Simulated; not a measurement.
`CCCCC(C)O` + CH₄ → `CCCC(C)O` + `CC`  (formal exchange of groups at a C–C bond)

Isolated molecules relaxed with PBE0-D4/def2-TZVP; ΔE leaves out vibrations. CBS: MP2 limit from def2 TZ/QZ plus the TZ coupled-cluster correction, frozen cores. This one scheme is used for every species. Functionals use def2-TZVPP. One conformer a species, not always the lowest.

`CCCCC(C)O`:

```xyz
21

C     0.857    2.872    0.839
C     0.205    1.715    0.103
C     1.024    0.436    0.185
C     0.448   -0.728   -0.608
C    -0.888   -1.248   -0.095
C    -1.408   -2.395   -0.938
O    -0.813   -1.612    1.275
H     0.257    3.782    0.773
H     1.846    3.094    0.428
H     0.988    2.637    1.899
H     0.058    1.984   -0.951
H    -0.793    1.542    0.516
H     1.123    0.140    1.234
H     2.038    0.641   -0.176
H     1.161   -1.564   -0.602
H     0.329   -0.439   -1.659
H    -1.622   -0.436   -0.115
H    -1.557   -2.086   -1.976
H    -2.359   -2.759   -0.544
H    -0.695   -3.227   -0.938
H    -0.200   -2.350    1.351
```

CH₄:

Cartesian coordinates in Å:
```
C 0.000 0.000 0.000
H -0.444 -0.032 0.995
H -0.469 -0.754 -0.632
H 1.069 -0.200 0.073
H -0.156 0.987 -0.435
```

`CCCC(C)O`:

Cartesian coordinates in Å:
```
C 0.562 1.485 -1.975
C -0.234 0.868 -0.838
C 0.620 -0.006 0.066
C -0.099 -0.548 1.292
C -1.230 -1.494 0.956
O 0.795 -1.276 2.119
H -0.069 2.105 -2.616
H 1.370 2.116 -1.594
H 1.015 0.712 -2.602
H -0.698 1.662 -0.240
H -1.058 0.278 -1.251
H 1.027 -0.853 -0.501
H 1.484 0.581 0.406
H -0.510 0.305 1.857
H -1.662 -1.898 1.873
H -0.858 -2.328 0.356
H -2.018 -0.985 0.400
H 1.562 -0.724 2.292
```

`CC`:

Z-matrix (Å, degrees):
```
C
C 1 1.519
H 1 1.093 2 111.4
H 1 1.093 2 111.4 3 120.0
H 1 1.093 2 111.4 3 -120.0
H 2 1.093 1 111.4 3 180.0
H 2 1.093 1 111.4 3 -60.0
H 2 1.093 1 111.4 3 60.0
```

Problem. Is it downhill or uphill in electronic energy at CCSD(T)/CBS, and by how much? (An estimate is asked.)

Solution. The calculation gave: Uphill: ΔE = +2.0 kcal/mol.

Problem. What do these levels give: PBE-D4, B97M-V, r2SCAN, PBE0, r2SCANh, CAM-B3LYP, LC-ωPBE, MP2/def2-SVP, CCSD(T)/def2-SVP, MP2/def2-TZVPP, MP2/def2-QZVPP, MP2/CBS(def2)? (Best estimate.)

Solution. The calculation gave: PBE-D4 2.0, B97M-V 2.1, r2SCAN 1.8, PBE0 1.1, r2SCANh 1.7, CAM-B3LYP 1.1, LC-ωPBE 1.2, MP2/def2-SVP 2.8, CCSD(T)/def2-SVP 2.6, MP2/def2-TZVPP 2.4, MP2/def2-QZVPP 2.3, MP2/CBS(def2) 2.3 kcal/mol.

Largest T1 diagnostic among the species: 0.009.

The D4 term adds +1.2 kcal/mol with B3LYP and +0.7 kcal/mol with PBE0; it sums over pairs of atoms, weighted by their polarisabilities, and B3LYP, whose exchange is more repulsive, gets the larger term. In def2-TZVPP, CCSD(T) changes the Hartree–Fock value by +2.0 kcal/mol (the triples alone add +0.4 kcal/mol) and MP2 changes it by +2.2 kcal/mol. Leaving LDA and LC-ωPBE aside and taking each functional with its dispersion term where it has one, the values, not all of them listed here, spread over 1.0 kcal/mol, from B2PLYP to revPBE-D4. LDA lies +1.3 kcal/mol from PBE without D4.

B3LYP here is the variant with VWN-RPA as its local correlation; programs differ in this.

Wall-clock times of runs on species here (5 to 21 atoms): revPBE-D4/def2-TZVPP single point (4 runs), 0.25 to 3.8 s each on 2 threads, plus one NVIDIA H100 GPU for 2 of the runs; PBE-D4/def2-TZVPP single point (4 runs), 0.3 to 4.2 s each on 2 threads, plus one NVIDIA H100 GPU for 2 of the runs; LC-wPBE/def2-TZVPP single point (2 runs), 3.5 s each on one NVIDIA H100 GPU, with 2 threads; MP2/def2-QZVPP single point (2 runs), 4.9 to 6 s each on one NVIDIA H100 GPU, with 2 threads; CCSD(T)/def2-TZVPP single point (4 runs), 0.55 to 16 s each on 2 threads, plus one NVIDIA H100 GPU for 2 of the runs; CCSD(T)/def2-QZVPP single point (2 runs), 4.8 s to 4.8 min each on 2 threads. The processor was AMD EPYC 7R13 (where recorded). Some hosts and some GPUs were shared, so the times are rough. The program was a development build.
